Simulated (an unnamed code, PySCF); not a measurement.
System: sum formula SiN$_{3}$H$_{7}$, charge 0, multiplicity 1. SMILES: [SiH](N)(N)N
Geometry from a B3LYP-D3(BJ)/def2-TZVP (unnamed code) optimisation:
```
Si
N 1 1.7144
H 2 1.0068 1 120.49
H 2 1.0068 3 112.22 1 151.22
N 1 1.7197 2 104.06 3 -170.43
H 5 1.0073 1 120.48 2 -158.39
H 5 1.0081 6 111.59 1 152.24
N 1 1.7197 2 104.06 3 -40.71
H 8 1.0073 1 120.48 2 158.39
H 8 1.0081 9 111.59 1 -152.24
H 1 1.4848 2 119.94 3 74.43
```
Charge 0, spin multiplicity 1.


Wanted: enthalpy of formation at 298 K (from the atomisation energy, B3LYP-D3(BJ)/def2-TZVP harmonic zero-point and thermal terms from PySCF, and the atoms' enthalpies of formation in the G2/97 table, which holds older values for B and Si; no spin-orbit terms, and no core term in the frozen-core levels), in kJ/mol. Valence correlation only, unless marked. UHF or UKS for open shells. Spin-orbit coupling is left out. No relativistic terms. The coupled-cluster limit lacks core correlation, which all-electron functionals hold. CBS marks a two-point X^-3 extrapolation of the correlation energy; Hartree-Fock from the larger set.

```json
[
 {"level": "revPBE-D4/def2-TZVPD", "program": "unnamed code + dftd4", "enthalpy of formation at 298 K (kJ/mol)": "-214.4"},
 {"level": "LC-wPBE-D4/def2-TZVPD", "program": "unnamed code + dftd4", "enthalpy of formation at 298 K (kJ/mol)": "-251.8"},
 {"level": "wB97M-V/def2-TZVPD", "program": "unnamed code", "enthalpy of formation at 298 K (kJ/mol)": "-279.5"}
]
```

Problem. Estimate the value at CCSD(T)/CBS(aug-cc-pV(T+d)Z,aug-cc-pV(Q+d)Z) as computed with the unnamed code.

Solution. -269.3 kJ/mol
